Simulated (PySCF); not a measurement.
# FCI/STO-3G run of SiH3Cl (SiClH3)

Aim: the vertical ionisation energy of SiH3Cl (SiClH3) at FCI/STO-3G, from 2 runs. 

The results are computed with PySCF 2.14.0.

10 further runs of the same task are left out: 1 that didn't finish, 9 set aside as unsound or not needed.

## (1) The system as given

The species is SiH3Cl (5 atoms), meant as a singlet with charge 0. SMILES: `[H][Si]([H])([H])Cl`. The coordinates come from a GFN2-xTB relaxation.

Bond lengths: Si1–Cl2 2.010 Å, Si1–H3 1.458 Å, Si1–H4 1.458 Å, Si1–H5 1.458 Å. Angles: Cl2–Si1–H3 108.3°, Cl2–Si1–H4 108.2°, Cl2–Si1–H5 108.0°, H3–Si1–H4 110.8°, H3–Si1–H5 110.8°, H4–Si1–H5 110.7°.

## (2) The energy at FCI/STO-3G

geometry.xyz

```xyz
5

Si     0.000290     0.001940    -0.129410
Cl     0.010690    -0.020840     1.880630
H      1.382330     0.011210    -0.594910
H     -0.700750     1.203700    -0.566480
H     -0.692550    -1.196020    -0.589840
```

input.py

```python
from pyscf import gto, mcscf
from pyscf import fci

mol = gto.Mole()
mol.atom = 'geometry.xyz'
mol.basis = 'sto-3g'
mol.max_memory = 1860
mol.charge = 0
mol.verbose = 3
mol.build()

calc0 = mol.RHF()
calc0.conv_tol = 1e-10
calc0.kernel()
if not calc0.converged:
    calc0 = calc0.newton().run(calc0.mo_coeff, calc0.mo_occ)

cas = mcscf.CASCI(calc0, calc0.mo_coeff.shape[-1] - 10, (mol.nelec[0] - 10, mol.nelec[1] - 10))  # full CI above the frozen core
cas.fcisolver = fci.direct_spin0.FCI(mol)  # even spin states alone
cas.kernel()
print('<S^2> = %.4f' % cas.fcisolver.spin_square(cas.ci, cas.ncas, cas.nelecas)[0])
etot = cas.e_tot
print(f'total energy: {etot:.8f} hartree')
```

The run is started by

```bash
$ OMP_NUM_THREADS=1 python input.py
```

The log of the run:

```text
converged SCF energy = -741.97294126895
CASCI E = -742.036976810450  E(CI) = -36.2975484214733  S^2 = 0.0000000
<S^2> = 0.0000
total energy: -742.03697681 hartree
```

Run time: 1.7 s. Hardware: 1 thread of Arm Neoverse V1, shared host; peak memory 0.14 GiB.

## (3) The doublet cation, same level

mol.xyz

```xyz
5

Si     0.000290     0.001940    -0.129410
Cl     0.010690    -0.020840     1.880630
H      1.382330     0.011210    -0.594910
H     -0.700750     1.203700    -0.566480
H     -0.692550    -1.196020    -0.589840
```

calc.py

```python
from pyscf import gto, scf, mcscf

mol = gto.Mole()
mol.atom = 'mol.xyz'
mol.verbose = 4
mol.spin = 1
mol.max_memory = 1860
mol.charge = 1
mol.basis = 'sto-3g'
mol.build()

hf = scf.ROHF(mol)
hf.conv_tol = 1e-10
hf.kernel()
if not hf.converged:
    hf = hf.newton().run(hf.mo_coeff, hf.mo_occ)

cas = mcscf.CASCI(hf, hf.mo_coeff.shape[-1] - 10, (mol.nelec[0] - 10, mol.nelec[1] - 10))  # full CI above the frozen core
cas.fix_spin_(ss=0.75)
cas.kernel()
energy = cas.e_tot
print(f'total energy: {energy:.8f} hartree')
```

The run is started by

```bash
$ OMP_NUM_THREADS=1 python calc.py
```

The log of the run:

```text
PySCF version 2.14.0

[... 103 lines left out ...]
converged SCF energy = -741.623701494048
[... 1 line left out ...]
******** <class 'pyscf.mcscf.casci.CASCI'> ********
CAS (7e+6e, 11o), ncore = 10, nvir = 0
natorb = False
canonicalization = True
sorting_mo_energy = False
******** <class 'pyscf.fci.addons.SpinPenaltyFCISolver'> ********
max. cycles = 200
conv_tol = 1e-08
davidson only = True
linear dependence = 1e-12
level shift = 0.001
max iter space = 12
nroots = 1
pspace_size = 400
spin = None
Density matrix diagonal elements [1.99760096 1.98486561 1.99630565 1.97514383 1.93739655 1.96773773
 1.03411249 0.02567996 0.02901374 0.02662827 0.02551523]
CASCI converged
CASCI E = -741.692192983832  E(CI) = -35.9505716131965  S^2 = 0.7500000
total energy: -741.69219298 hartree
```

Wall time 3.3 s (1 thread of Arm Neoverse V1, shared host); peak memory 0.15 GiB.

## (4) What came out

At FCI/STO-3G, 10 core orbitals frozen:

| quantity | value |
| --- | --- |
| singlet SiH3Cl: total energy | -742.03698 Eh |
| singlet SiH3Cl: dipole moment (Hartree–Fock density) | 2.76 D |
| singlet SiH3Cl: HOMO energy (Hartree–Fock orbitals) | -10.22 eV |
| singlet SiH3Cl: LUMO energy (Hartree–Fock orbitals) | 10.21 eV |
| singlet SiH3Cl: HOMO–LUMO gap (Hartree–Fock orbitals) | 20.43 eV |
| singlet SiH3Cl: correlation energy (10 core orbitals frozen) | -64.0 mEh |
| doublet cation: total energy | -741.69219 Eh |
| doublet cation: correlation energy (10 core orbitals frozen) | -68.5 mEh |
| vertical ionisation energy (to the doublet cation) | 9.382 eV |

Removing an electron at fixed nuclei costs 9.38 eV (216 kcal/mol). In a minimal basis such a difference can be off by several eV, whatever the method.
